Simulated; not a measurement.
# A barrier at the coupled-cluster level

Start structure (CH$_{3}$NOS, singlet), relaxed at PBE0-D4/def2-TZVP:

H1  (-0.914, -1.566, 0.714)
N2  (-0.385, -0.715, 0.788)
C3  (-0.063, -0.068, -0.354)
S4  (0.875, 1.436, -0.038)
O5  (-0.361, -0.440, -1.458)
H6  (-0.122, -0.371, 1.693)
H7  (0.970, 1.722, -1.344)
(Å)

The step: CH₃NOS ([NH2][C]([O])[SH]) → CH₃NOS ([NH][C]([OH])[SH]); bonds formed: H1–O5; bonds broken: H1–N2. Computed with an electronic-structure code (basis: def2-TZVPP and def2-QZVPP); correlated methods freeze the cores. Extrapolation: Hartree–Fock as exp(−7.88 √X), correlation as X^−2.97. Energies below are by CCSD(T) at an estimated basis limit (MP2 extrapolated from triple and quadruple zeta, plus CCSD(T) − MP2 in triple zeta).

(1) What are the electronic barrier and the energy of the step, from the start structure to the end structure? (To be estimated.)

T1 diagnostic: at most 0.018.

Results:

(1) By the calculation: Barrier 2.084 eV; step energy 0.610 eV (uphill); reverse barrier, their difference, 1.474 eV. Barrier and step energy count from the start structure, the reverse barrier from the end structure.

The saddle point: One imaginary mode of 1921i cm⁻¹.
```csv
pair,start (Å),saddle (Å),end (Å)
H1–O5,2.51,1.30,0.97
H1–N2,1.00,1.33,2.26
```

Zero-point energy (harmonic, PBE0-D4): ZPE is 1.232 eV at the start and 1.105 eV at the saddle, so the barrier goes from 2.084 to 1.957 eV.

Labels in which every atom is bracketed show which atoms are joined, not bond orders.

For scale, one of the runs: CCSD(T)/def2-TZVPP, 177 basis functions, launched by `dft run in.yaml --threads 2 --pin off --events-out ev --progress --plain --max-ram 4352MiB`. The run took 44 s on 2 CPU threads of an Arm Neoverse V1 (shared host), with 1.7 GiB of host memory at its peak.
